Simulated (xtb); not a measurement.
xtb input (GFN2-xTB):

```bash
xtb mol.xyz --gfn 2 --ohess tight --chrg 0 --uhf 1
```
mol.xyz:
```
8

O      0.78387061     1.48840596     0.00267479
C      0.49250907     0.30849142     0.01941585
N      1.41383847    -0.70324328    -0.07423956
C     -1.00729441    -0.13273796    -0.04401084
H     -1.63006387     0.79308116    -0.15633205
H     -1.17593571    -0.82446268    -0.77008836
H     -1.22426931    -0.52947360     0.97099766
H      2.36168912    -0.47736801     0.12015967
```

End of the output:

```
   ------------------------------------------------------------------------
       1     68.43    -1.25166 ( 77.82%)    -0.96243 ( 22.18%)    -1.18750
   ------------------------------------------------------------------------

   temp. (K)  partition function   enthalpy   heat capacity  entropy
                                   cal/mol     cal/K/mol   cal/K/mol   J/K/mol
 298.15  VIB   5.62                 1205.353      8.812      7.258
         ROT  0.338E+05              888.752      2.981     23.702
         INT  0.190E+06             2094.106     11.793     30.960
         TR   0.428E+27             1481.254      4.968     38.080
         TOT                        3575.3594    16.7614    69.0403   288.8646

       T/K    H(0)-H(T)+PV         H(T)/Eh          T*S/Eh         G(T)/Eh
   ------------------------------------------------------------------------
    298.15    0.569770E-02    0.645512E-01    0.328033E-01    0.317479E-01
   ------------------------------------------------------------------------

         :::::::::::::::::::::::::::::::::::::::::::::::::::::
         ::                  THERMODYNAMIC                  ::
         :::::::::::::::::::::::::::::::::::::::::::::::::::::
         :: total free energy         -13.189014578393 Eh   ::
         ::.................................................::
         :: total energy              -13.220762475940 Eh   ::
Note: The following floating-point exceptions are signalling: IEEE_UNDERFLOW_FLAG IEEE_DENORMAL
normal termination of xtb
         :: zero point energy           0.058853468222 Eh   ::
         :: G(RRHO) w/o ZPVE           -0.027105570675 Eh   ::
         :: G(RRHO) contrib.            0.031747897547 Eh   ::
         :::::::::::::::::::::::::::::::::::::::::::::::::::::

optimized geometry written to: xtbopt.xyz

           -------------------------------------------------
          | TOTAL ENERGY              -13.220762475940 Eh   |
          | TOTAL ENTHALPY            -13.156211309767 Eh   |
          | TOTAL FREE ENERGY         -13.189014578393 Eh   |
          | GRADIENT NORM               0.000645459953 Eh/α |
          | HOMO-LUMO GAP               5.237508186716 eV   |
           -------------------------------------------------

------------------------------------------------------------------------
------------------------------------------------------------------------
 total:
 SCF:
 ANC optimizer:
 analytical hessian:
```
